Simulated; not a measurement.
in.yaml

```yaml
crystal:
  periodic: [false, false, false]
  atoms:
    - {symbol: C, position_ang: [0.000000, 0.000000, 0.000000]}
    - {symbol: H, position_ang: [0.000000, 0.000000, 1.140358]}
basis:
  gaussian: {orbitals: "6-31++G**", fitting: {mean_field: def2-universal-jkfit}}
total_charge: 1
magnetization: {spin_polarized: true, initial_magnetization: 2}
hamiltonian: {pseudopotentials: {relativity: none}}
correlation: {method: ccsdt_q_b, electrons: valence}
output: {forces: true}
```

```sh
$ dft run in.yaml --threads 1 --pin off --events-out ev --progress --plain --max-ram 2393MiB
```

(1) Roughly how long does this take on 1 thread of INTEL XEON PLATINUM 8581C, shared host, and how much host memory?

```
93 factors; integrals over basis functions are off by at most 2.6e-1 eV
mean field evaluation 1: about -1030.5467 eV, gradient 7.6e0 eV
mean field evaluation 2: about -1030.9886 eV, gradient 2.8e0 eV
mean field evaluation 4: about -1031.1325 eV, gradient 4.1e-1 eV
mean field evaluation 8: about -1030.5466 eV, gradient 7.6e0 eV
mean field evaluation 16: about -1031.1366 eV, gradient 1.7e-6 eV
mean field evaluation 32: about -1031.1366 eV, gradient 3.9e-3 eV
mean field -1031.13661864 eV, -37.8935718057 hartree, gradient 2.0e-6 eV, S^2 2.002451; 2 other end points of the search recorded, 0 dependent functions left out
1 core orbitals not correlated: weight in the atoms' cores, before any rotation towards them, 1.000 or more for the frozen orbitals, at most 0.000 for the correlated occupied ones
reference -1031.13661864 eV, -37.8935718057 hartree; 3, 1 occupied and 21, 23 virtual orbitals, 93 factors
second order -1.33214705 eV of doubles, -0.00000000 eV of singles
cycle   1  -1.61949626 eV  change   -2.9e-1 eV  update   3.8e-2
cycle   2  -1.77783505 eV  change   -1.6e-1 eV  update   2.0e-2
cycle   3  -1.80333521 eV  change   -2.6e-2 eV  update   8.6e-3
cycle   4  -1.80485225 eV  change   -1.5e-3 eV  update   2.3e-3
cycle   5  -1.80424041 eV  change    6.1e-4 eV  update   5.6e-4
cycle   6  -1.80456345 eV  change   -3.2e-4 eV  update   2.2e-4
cycle   7  -1.80453514 eV  change    2.8e-5 eV  update   7.0e-5
cycle   8  -1.80449462 eV  change    4.1e-5 eV  update   2.0e-5
cycle   9  -1.80451398 eV  change   -1.9e-5 eV  update   5.5e-6
cycle  10  -1.80451480 eV  change   -8.2e-7 eV  update   1.7e-6
cycle  11  -1.80451490 eV  change   -9.9e-8 eV  update   6.0e-7
cycle  12  -1.80451477 eV  change    1.3e-7 eV  update   1.7e-7
perturbative correction -0.00023734 eV, -0.0000087220 hartree
the calculation of the forces begins
Total energy: -1032.94137075 eV, -37.9598952222 hartree
Atom 0 at     0.000000     0.000000     0.000000 Å, force     0.000000     0.000000     0.256929 eV/Å
Atom 1 at     0.000000     0.000000     1.140358 Å, force    -0.000000    -0.000000    -0.256929 eV/Å
Dipole moment:     0.000000     0.000000     0.162021 e Å
```

Forces (eV/Å):
```
C    0.000  0.000  0.257
H    0.000  0.000 -0.257
```

## Answers

(1) 2.4 s wall and 0.19 GiB.

Hardware: one thread of Intel Xeon Platinum 8581C. The machine was shared with other jobs. The program was a development build.
